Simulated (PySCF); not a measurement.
# Ionisation of 1-butyne

System: 1-butyne, `C#CCC` (C4H6). Coordinates in Å; atoms count from 1 in this order:
```
C     2.3063    0.0557    0.0607
C     1.1385   -0.2565    0.1386
C    -0.2745   -0.6071    0.2225
C    -1.2055    0.5090   -0.2476
H     3.3430    0.3272   -0.0071
H    -0.5099   -0.8807    1.2654
H    -0.4484   -1.5196   -0.3734
H    -2.2568    0.1960   -0.1643
H    -1.0067    0.7717   -1.2968
H    -1.0679    1.4170    0.3575
```

These are calculated values, ωB97X-D3(BJ)/ma-def2-TZVP in PySCF (grid level 2) at geometries from PBE0-D3(BJ)/def2-SVP. The prefix ma- adds one diffuse s and one diffuse p function on all atoms but H. ωB97X-D3(BJ) is ωB97X-V with D3(BJ) in place of VV10. Thermal corrections: PBE0-D3(BJ)/def2-SVP frequencies, unscaled, ideal gas at 298.15 K and 1 bar, quasi-RRHO entropy.

Frontier levels of the parent: HOMO -10.10 eV, LUMO 1.26 eV.

Oxidation to the radical cation:
- Vertical ionisation energy (electronic): 10.16 eV
- Adiabatic ionisation energy (with zero-point energy): 9.94 eV
- Adiabatic, electronic part: 10.06 eV
- Vertical gap at the product's structure: 9.75 eV
- Inner reorganisation energy (four-point): 407 meV
- Relaxation of product / of parent: 100 / 307 meV
- ⟨S²⟩ of the product: 0.754
- Largest spin populations: C1 0.58, C2 0.28
- Largest changes of atomic charge: C1 0.34, C2 0.28, H (on C3) 0.10, H (on C3) 0.10
- Distances that move most (Å): C2–C3 1.458 → 1.409; C1–C2 1.211 → 1.250; C3–H 1.104 → 1.124; C3–H 1.104 → 1.124
- Potential in acetonitrile: 7.47 V absolute, 2.93 V against Fc+/Fc computed at 4.54 V (solvation -14 → -249 kJ/mol)

Solvents are IEF-PCM continua (electrostatics only, gas-phase structures); absolute potentials refer to an electron at rest in vacuum. Fc+/Fc in acetonitrile, 4.54 V, is ωB97X-D3(BJ)/ma-def2-TZVP on PBE0-D3(BJ)/def2-SVP structures with GFN2-xTB thermal terms. Benchmark calculations put it near 5.0 V in acetonitrile and DMSO, so it is about 0.5 V low, and the value against it can read up to that much too high.

Measured values (NIST Chemistry WebBook, evaluated or the median of agreeing entries): adiabatic ionisation energy 10.18 eV (computed 9.94, difference -0.24).

Structures, frequencies and single points took 9.8 min of wall time on 1 thread of Arm Neoverse N1 (shared host), launched as `OMP_NUM_THREADS=1 python redox_run.py task.json out`.
